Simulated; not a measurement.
A run for the program: U-B3LYP/cc-pVTZ on LiH, a point of a bond scan (R = 5.090 Å).

Input:
```yaml
crystal:
  periodic: [false, false, false]
  atoms:
    - {symbol: Li, position_ang: [-0.00000000, -0.00000000, -0.39767504]}
    - {symbol: H, position_ang: [0.00000000, 0.00000000, 4.69256547]}
basis:
  gaussian:
    orbitals: cc-pVTZ
hamiltonian:
  xc: {name: B3LYP}
magnetization: {spin_polarized: true, initial_magnetization: 0}
```

Output:

```
Functional definition: B3LYP
[...]
integrals: 0.00 GiB planned
188 factors; their error is unknown
mean field: 0.08 GiB planned
mean field evaluation 1: about -213.6494 eV, gradient 1.1e1 eV
mean field evaluation 2: about -204.2931 eV, gradient 9.1e0 eV
mean field evaluation 4: about -215.0709 eV, gradient 5.5e0 eV
mean field evaluation 8: about -215.0709 eV, gradient 5.5e0 eV
mean field evaluation 16: about -216.8321 eV, gradient 8.4e-4 eV
mean field evaluation 32: about -217.5736 eV, gradient 2.2e-1 eV
mean field evaluation 64: about -217.5763 eV, gradient 4.1e-6 eV
mean field -217.57628871 eV, -7.9957811317 hartree, gradient 6.8e-6 eV, S^2 0.901207; 6 other end points of the search recorded, 0 dependent functions left out
reference -217.57652776 eV, -7.9957899166 hartree; 2, 2 occupied and 42, 42 virtual orbitals, 188 factors
Total energy: -217.57652776 eV, -7.9957899166 hartree
```

The run converged. Its determinant has ⟨S²⟩ = 0.90, a mixture of spin states.

Cost: around 2.4 core-seconds (rough).
